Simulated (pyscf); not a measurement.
## Routes from H₂N–Si(=O)–OH (SMILES N[Si](=O)O) + H₂ (SMILES [H][H])

Candidate steps break at most two bonds and form at most two. Each was searched with GFN2-xTB (tblite) first. Single points on ωB97X-D3(BJ)/def2-SVP structures (PySCF, gas phase). Energies: ωB97M-D3(BJ)/def2-TZVP, kcal/mol, from the separated reactants, singlet surface; ΔG‡ with ideal gas, 1 atm, RRHO with modes under 100 cm⁻¹ raised to 100, one conformer, R ln 2 for chiral ones without a mode under 150 cm⁻¹.

```json
[
 {"products": "O=SiH–OH + NH₃", "type": "four-centre exchange", "ΔE‡": "28.7", "ΔE": "+16.8", "ΔG‡ 298 K": "38.4", "ΔG‡ 900 K": "57.0", "ν‡ (cm⁻¹)": "1450i"},
 {"products": "HO–Si:–OH [singlet] + NH₃", "type": "concerted two-bond exchange", "ΔE‡": "74.5", "ΔE": "+7.0", "ΔG‡ 298 K": "82.1", "ΔG‡ 900 K": "100.2", "ν‡ (cm⁻¹)": "1481i"}
]
```

Row 1: On the product side the descent ends in an adduct with a N–Si contact, 30.4 kcal/mol under the separated species and 41.5 kcal/mol under the saddle at ωB97X-D3(BJ)/def2-TZVP. Row 2: On the product side the descent ends in an adduct with a N–Si contact, 11.7 kcal/mol under the separated species and 79.4 kcal/mol under the saddle at ωB97X-D3(BJ)/def2-TZVP. 

Plain bond fissions and candidates not yet searched are not listed, and one of them may be faster. Each barrier is that of the saddle found; lower ones may exist. One closed-shell reference is unstable to symmetry breaking; treat the single-reference values with care.
